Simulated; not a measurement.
Reaction: CH4 (methane, SMILES C) → CH4+ (parent SMILES C, doublet) + e-
Each species at its own B3LYP-D3(BJ)/def2-TZVP structure. That of CH4+ is D2d, with four equal C-H bonds, whereas the cation's known ground-state structure is C2v, with two long and two short bonds. All values below are for the D2d structure, not for the true minimum.

Quantity: adiabatic ionisation energy (0 K, harmonic B3LYP-D3(BJ) zero-point energies), in eV. UHF or UKS for unpaired electrons; spin-orbit terms are left out. CBS(X,Y): correlation extrapolated as X^-3, Hartree-Fock from the larger set (Q,5: extrapolated as (X+1)exp(-9√X)). A bracket is a step between two methods taken in the basis named. The functionals are non-relativistic, so their misses hold any scalar relativity. 'core' is core correlation in cc-pwCVTZ, 'X2C' scalar relativity in cc-pVTZ-DK, both at CCSD(T). The spin of CH4+ (parent SMILES C, doublet) was assumed, and the state is the lowest solution found for it.

CCSD(T)/CBS(cc-pVQZ,cc-pV5Z) + [CCSDT(Q) - CCSD(T)]/cc-pVQZ + [CCSDTQ - CCSDT(Q)]/cc-pVDZ + core + X2C gives 12.69 eV.

Q: What does PBE/def2-TZVPD give here, and how do the other levels compare?

A: PBE gives 12.21 eV, 0.48 eV below it. Differences of the others: r2SCAN/def2-TZVPD -0.46; B3LYP/def2-TZVPD -0.23; PBE0/def2-TZVPD -0.36; wB97M-V/def2-TZVPD -0.25; CCSD(T)/CBS(cc-pVQZ,cc-pV5Z) + core + X2C 0.00 eV. Nearer than PBE: r2SCAN/def2-TZVPD, B3LYP/def2-TZVPD, PBE0/def2-TZVPD, wB97M-V/def2-TZVPD, CCSD(T)/CBS(cc-pVQZ,cc-pV5Z) + core + X2C.
